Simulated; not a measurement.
Related cells compared by their volume per atom.

Cell A: CsPdF3 (cubic perovskite, Pm-3m), 5 atoms in the cell, run without magnetic moments (B is the same perovskite in a doubled cell with antiferromagnetic order on Pd); this is a cell whose start was taken from, or built on, an entry of a structure database, and that this text hasn't matched to a measured one, k-point mesh 8×8×8 on the run's own vectors.
```yaml
crystal:
  lattice:
    - [4.41274, 0.00000, 0.00000]
    - [0.00000, 4.41274, 0.00000]
    - [0.00000, 0.00000, 4.41274]
  atoms:
    - { symbol: Cs, position: [0.50000, 0.50000, 0.50000] }
    - { symbol: Pd, position: [0.00000, 0.00000, 0.00000] }
    - { symbol: F, position: [0.50000, 0.00000, 0.00000] }
    - { symbol: F, position: [0.00000, 0.50000, 0.00000] }
    - { symbol: F, position: [0.00000, 0.00000, 0.50000] }
```

Cell B: CsPdF3 (cubic perovskite, Pm-3m), 10 atoms in the cell; this is a cell whose start was taken from, or built on, an entry of a structure database, and that this text hasn't matched to a measured one; spin state with PBE: moments up on 1 and down on 1 atoms, net moment 0.0 μB a cell, k-point mesh 8×8×8 on the run's own vectors.
```yaml
crystal:
  lattice:
    - [0.00000, 4.42400, 4.42400]
    - [4.42400, 0.00000, 4.42400]
    - [4.42400, 4.42400, 0.00000]
  atoms:
    - { symbol: Cs, position: [0.25000, 0.25000, 0.25000] }
    - { symbol: Pd, position: [0.00000, 0.00000, 0.00000] }
    - { symbol: F, position: [0.75000, 0.25000, 0.25000] }
    - { symbol: F, position: [0.25000, 0.75000, 0.25000] }
    - { symbol: F, position: [0.25000, 0.25000, 0.75000] }
    - { symbol: Cs, position: [0.75000, 0.75000, 0.75000] }
    - { symbol: Pd, position: [0.50000, 0.50000, 0.50000] }
    - { symbol: F, position: [0.25000, 0.75000, 0.75000] }
    - { symbol: F, position: [0.75000, 0.25000, 0.75000] }
    - { symbol: F, position: [0.75000, 0.75000, 0.25000] }
```
Directions of the spins with PBE, in the order of the atoms (0 for none): 0 + 0 0 0 0 - 0 0 0.

Plane-wave PAW calculations with the program, its default PAW set. Each column's cells are at rest at that level. The structures are the rest points that the relaxations reached, not proven lowest. The meshes named are those of the closing points.

Values (Å³):

```
system    PBE  r2SCAN (own geometry)
------  -----  ---------------------
A       17.19                  16.38
B       17.32                  16.68
```

With PBE the value of B exceeds that of A by 0.13 Å³. With r2SCAN (own geometry) the value of B exceeds that of A by 0.3 Å³.
